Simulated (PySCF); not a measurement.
# OH− (hydroxide) at 6 levels

Wanted: a comparison of 6 runs (MP2/6-31G*, BCCD(T)/6-31G*, CCSDT/6-31G*, QCISD(T)/6-31G*, CISD/6-31G*, FCI/6-31G*) of OH− (hydroxide). 

The results are computed with PySCF 2.14.0.

7 further runs of the same task are left out: 7 set aside as unsound or not needed.

## (1) The molecule

The species is OH− (2 atoms), meant as a singlet with charge -1. SMILES: `[OH-]`. The O1–H2 distance was set to 1.445 Å, away from the relaxed value.

Bond lengths: O1–H2 1.445 Å.

## (2) The energy at MP2/6-31G(d) (spherical functions) (run 1)

run.py reads:

```python
from pyscf import gto, mp

molecule = gto.Mole()
molecule.atom = 'O 0.823580 -0.263594 0.424990; H -0.411800 0.131800 -0.212500'
molecule.max_memory = 1860
molecule.verbose = 4
molecule.charge = -1
molecule.basis = '6-31g*'
molecule.build()

hf = molecule.RHF()
hf.conv_tol = 1e-10
hf.kernel()
if not hf.converged:
    hf = hf.newton().run(hf.mo_coeff, hf.mo_occ)

pt = mp.MP2(hf, frozen=1).run()
energy = pt.e_tot
print('E(%s) = %.9f' % ('MP2', energy))
```

Started as:

```bash
$ OMP_NUM_THREADS=1 python run.py
```

The log of the run:

```text
PySCF version 2.14.0

[... 54 lines left out ...]
converged SCF energy = -75.2518394129639
[... 1 line left out ...]
******** <class 'pyscf.mp.mp2.RMP2'> ********
nocc = 4, nmo = 15
frozen orbitals 1
E(RMP2) = -75.4404645651006  E_corr = -0.188625152136632
E(SCS-RMP2) = -75.4384873213093  E_corr = -0.186647908345325
E_corr(same-spin) = -0.0458103164061164
E_corr(oppo-spin) = -0.142814835730516
E(MP2) = -75.440464565
```

Run time: 0.76 s. Hardware: 1 thread of Arm Neoverse V1, shared host; peak memory 0.12 GiB.

## (3) A single-point energy at BCCD(T)/6-31G(d) (spherical functions) (run 2)

calc.py reads:

```python
from pyscf import gto, cc
from pyscf.cc.bccd import bccd_kernel_

mol = gto.M(
    atom='O 0.823580 -0.263594 0.424990; H -0.411800 0.131800 -0.212500',
    verbose=4,
    charge=-1,
    basis='6-31g*',
    max_memory=1860,
)

myscf = mol.RHF()
myscf.conv_tol = 1e-10
myscf.kernel()
if not myscf.converged:
    myscf = myscf.newton().run(myscf.mo_coeff, myscf.mo_occ)

mycc = cc.CCSD(myscf, frozen=1).run()
mycc = bccd_kernel_(mycc, diis=True)
e_t = mycc.ccsd_t()
energy = mycc.e_tot + e_t
print(f'total energy: {energy:.8f} hartree')
```

Started as:

```bash
$ OMP_NUM_THREADS=1 python calc.py
```

The log of the run:

```text
PySCF version 2.14.0

[... 67 lines left out ...]
Init t2, MP2 energy = -75.4404645656032  E_corr(MP2) -0.188625152639256
[... 39 lines left out ...]
CCSD converged
[... 46 lines left out ...]
CCSD converged
[... 41 lines left out ...]
CCSD converged
[... 3 lines left out ...]
total energy: -75.46264475 hartree
```

It took 1.3 s on 1 thread of Arm Neoverse V1, shared host; peak memory 0.12 GiB.

Runs 3 to 5 aren't shown in full; the table further down has their settings and results.

## (4) The energy at FCI/6-31G(d) (spherical functions) (run 6)

mol.xyz reads:

```xyz
2

O      0.823580    -0.263594     0.424990
H     -0.411800     0.131800    -0.212500
```

run.py reads:

```python
from pyscf import gto, mcscf
from pyscf import fci

mol = gto.M(
    atom='mol.xyz',
    max_memory=1860,
    charge=-1,
    verbose=4,
    spin=0,
    basis='6-31g*',
)

myscf = mol.RHF()
myscf.conv_tol = 1e-10
myscf.kernel()
if not myscf.converged:
    myscf = myscf.newton().run(myscf.mo_coeff, myscf.mo_occ)

cas = mcscf.CASCI(myscf, myscf.mo_coeff.shape[-1] - 1, (mol.nelec[0] - 1, mol.nelec[1] - 1))  # full CI above the frozen core
cas.fcisolver = fci.direct_spin0.FCI(mol)  # even spin states alone
cas.kernel()
print('<S^2> = %.4f' % cas.fcisolver.spin_square(cas.ci, cas.ncas, cas.nelecas)[0])
etot = cas.e_tot
print('Final energy', etot)
```

Started as:

```bash
$ OMP_NUM_THREADS=1 python run.py
```

The log of the run:

```text
PySCF version 2.14.0

[... 54 lines left out ...]
converged SCF energy = -75.2518394129639
[... 1 line left out ...]
******** <class 'pyscf.mcscf.casci.CASCI'> ********
CAS (4e+4e, 15o), ncore = 1, nvir = 0
natorb = False
canonicalization = True
sorting_mo_energy = False
******** <class 'pyscf.fci.direct_spin0.FCISolver'> ********
max. cycles = 100
conv_tol = 1e-10
davidson only = False
linear dependence = 1e-14
level shift = 0.001
max iter space = 12
nroots = 1
pspace_size = 400
spin = None
Density matrix diagonal elements [1.9804795  1.87142543 1.96853729 1.96853729 0.11666444 0.01265531
 0.01982748 0.01982748 0.01123582 0.00770265 0.00492581 0.00492581
 0.0046631  0.0046631  0.0039295 ]
CASCI converged
CASCI E = -75.4639217694808  E(CI) = -18.5592747683519  S^2 = 0.0000000
<S^2> = 0.0000
Final energy -75.46392176948082
```

It took 49 s on 1 thread of Arm Neoverse V1, shared host; peak memory 0.52 GiB.

## (5) Overview of the runs

| run | level | energy (Eh) | HOMO energy (eV) | LUMO energy (eV) | HOMO–LUMO gap (eV) | wall time |
| --- | --- | --- | --- | --- | --- | --- |
| 1 | MP2/6-31G* (spherical functions) | -75.440465 | -2.73 | 12.84 | 15.57 | 0.76 s |
| 2 | BCCD(T)/6-31G* (spherical functions) | -75.462645 | – | – | – | 1.3 s |
| 3 | CCSDT/6-31G* (spherical functions) | -75.463154 | -2.73 | 12.84 | 15.57 | 1.2 s |
| 4 | QCISD(T)/6-31G* (spherical functions) | -75.462879 | -2.73 | 12.84 | 15.57 | 0.77 s |
| 5 | CISD/6-31G* (spherical functions) | -75.447160 | -2.73 | 12.84 | 15.57 | 0.68 s |
| 6 | FCI/6-31G* (spherical functions) | -75.463922 | -2.73 | 12.84 | 15.57 | 49 s |

## (6) Results

```
                                                    quantity         value
                                         run 6: total energy  -75.46392 Eh
                  run 6: HOMO energy (Hartree–Fock orbitals)      -2.73 eV
                  run 6: LUMO energy (Hartree–Fock orbitals)      12.84 eV
run 6: HOMO–LUMO gap (to an unbound level, set by the basis)      15.57 eV
           run 6: correlation energy (1 core orbital frozen)    -212.1 mEh
```

Against full CI in this basis: MP2 +23.5 mEh; BCCD(T) +1.3 mEh; CCSDT +0.8 mEh; QCISD(T) +1.0 mEh; CISD +16.8 mEh. All runs together took 54 s, the longest 49 s.
